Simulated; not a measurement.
`COC1(F)C=C1` + H₂ → `FC1C=C1` + CH₃OH  (hydrogenolysis of a C–O bond)

Computed with an electronic-structure code on PBE0-D4/def2-TZVP structures; ΔE is electronic, products minus reactants. CCSD(T)/CBS is the MP2 limit (def2-TZVPP, def2-QZVPP) plus CCSD(T) − MP2 in def2-TZVPP, frozen cores. This one scheme is used for every species. DFT in def2-TZVPP. B3LYP here is the variant with VWN-RPA as its local correlation; programs differ in this. One conformer a species, not always the lowest.

(1) Is it downhill or uphill in electronic energy at CCSD(T)/CBS, and by how much? (An estimate is asked.)

(2) What do these levels give: PBE-D4, r2SCAN-D4, ωB97X-V, B2PLYP, PBE, r2SCAN, PBE0, B3LYP, MP2/def2-TZVPP, SCS-MP2/def2-TZVPP, CCSD(T)/def2-TZVPP, HF/CBS(def2)? (An estimate is asked.)

Largest T1 diagnostic among the species: 0.011.

## Answers

(1) The calculation gave: Downhill: ΔE = -58.8 kJ/mol.

(2) Computed: PBE-D4 -51.7, r2SCAN-D4 -49.3, ωB97X-V -52.4, B2PLYP -61.6, PBE -58.1, r2SCAN -51.2, PBE0 -61.7, B3LYP -65.4, MP2/def2-TZVPP -56.0, SCS-MP2/def2-TZVPP -59.2, CCSD(T)/def2-TZVPP -56.4, HF/CBS(def2) -73.9 kJ/mol.

From PBE to PBE0 (25 % exact exchange), in def2-TZVPP and without D4, ΔE moves by −3.6 kJ/mol. The D4 term adds +10.1 kJ/mol with B3LYP and +5.6 kJ/mol with PBE0; it sums over pairs of atoms, weighted by their polarisabilities, and B3LYP, whose exchange is more repulsive, gets the larger term.

Wall times of runs on species here (2 to 11 atoms): PBE0-D4/def2-TZVPP single point (4 runs), 0.05 to 2.6 s each on 2 to 4 threads; CCSD(T)/def2-QZVPP single point (2 runs), 0.15 to 87 s each on 2 threads. They ran on Arm Neoverse V1 or Arm Neoverse V2 (where recorded). Some hosts were shared with other jobs. The program was a development build.
